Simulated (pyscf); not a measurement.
Hydrogen abstraction: acetylene (HC≡CH) + amino radical (NH₂•) -> •C≡CH + ammonia (NH₃)

Gas phase, doublet surface, charge 0. Bonds broken: C1–H3. Bonds formed: H3–N5. PySCF, gas phase, ωB97X-D3(BJ)/def2-SVP geometries. Correlated levels are frozen-core, on RHF or UHF. ΔMP2 is the change of the MP2 total energy from the triple- to the quadruple-zeta basis.

Transition state (Å):

```xyz
7

C      0.2258     0.2849    -0.3618
C      0.4020     1.2745    -1.0483
H     -0.0083    -1.0313     0.5498
H      0.6112     2.1472    -1.6447
N     -0.9489    -1.5120     0.7415
H     -1.5648    -0.8109     1.1609
H     -1.3460    -1.7682    -0.1659
```

One imaginary mode, 575i cm⁻¹; descent along it reached the two sides named, in the forms told below.

| bond | change | reactant side (Å) | saddle | product side |
|---|---|---|---|---|
| C1–H3 | breaks | 1.086 | 1.618 | 2.321 |
| H3–N5 | forms | 2.238 | 1.074 | 1.016 |

Electronic energies relative to the separated reactants (kJ/mol):

```
level                             barrier  reaction energy  reverse barrier
--------------------------------  -------  ---------------  ---------------
ωB97X-D3(BJ)/def2-TZVP               85.5           +117.3            -31.7
PBE/def2-TZVP                        44.9           +104.1            -59.2
r²SCAN/def2-TZVP                     65.1           +106.8            -41.7
B3LYP-D3(BJ)/def2-TZVP               71.9           +115.9            -44.0
PBE0-D3(BJ)/def2-TZVP                70.0           +109.1            -39.1
M06-2X/def2-TZVP                     84.7            +97.3            -12.6
ωB97M-D3(BJ)/def2-TZVP               85.3           +115.2            -29.8
HF/def2-TZVP                        162.4           +103.5             58.9
MP2/def2-QZVPP                      147.5           +152.6             -5.1
CCSD/def2-TZVPP                     107.8           +105.6              2.2
CCSD(T)/def2-TZVPP                   95.4           +104.8             -9.4
CCSD(T)/def2-TZVPP + ΔMP2(QZVPP)     96.4           +105.4             -9.0
```

With CCSD(T)/def2-TZVPP + ΔMP2(QZVPP) energies and thermal terms (ideal gas, 1 atm, RRHO with modes under 100 cm⁻¹ raised to 100, one conformer, R ln 2 for rigid chiral ones), in kJ/mol:

```
T (K)    ΔH‡    ΔG‡      ΔH      ΔG
-----  -----  -----  ------  ------
298    101.0  131.6  +113.7  +111.6
600    100.3  162.9  +112.6  +109.9
900    100.5  194.2  +111.4  +108.8
1200   101.3  225.3  +110.5  +108.1
```

On the product side the descent ends in a bound adduct, 44.7 kJ/mol under the separated species and 12.9 kJ/mol under the saddle at ωB97X-D3(BJ)/def2-TZVP. At ωB97X-D3(BJ), r²SCAN, B3LYP-D3(BJ), PBE0-D3(BJ), M06-2X, ωB97M-D3(BJ), MP2, CCSD(T), CCSD(T) the saddle lies under the separated products, which points to a path from their complex (located at ωB97X-D3(BJ) alone), and parting the products costs more than the saddle. At PBE this geometry lies under the product side: in single points on another level's saddle the reverse barrier vanishes, and the forward threshold there is about the reaction energy. The same reactants have a lower exit, to •HC=CH–NH₂ (no saddle found, reaction energy -130.7 kJ/mol at ωB97M-D3(BJ), against +115.2 kJ/mol here). This is the saddle that the search found; another between the same sides may lie lower. The angle at the transferred H is 126°: a side-on saddle, likely not the lowest. The CCSD(T) − MP2 part came from the unnamed code, without density fitting, on the same reference. An open-shell T1 diagnostic exceeds 0.045. A UHF reference is spin-contaminated (<S²> up to 1.15), which harms MP2 most. C₂H has a Π state close over its Σ ground state, and the state reached was not checked.
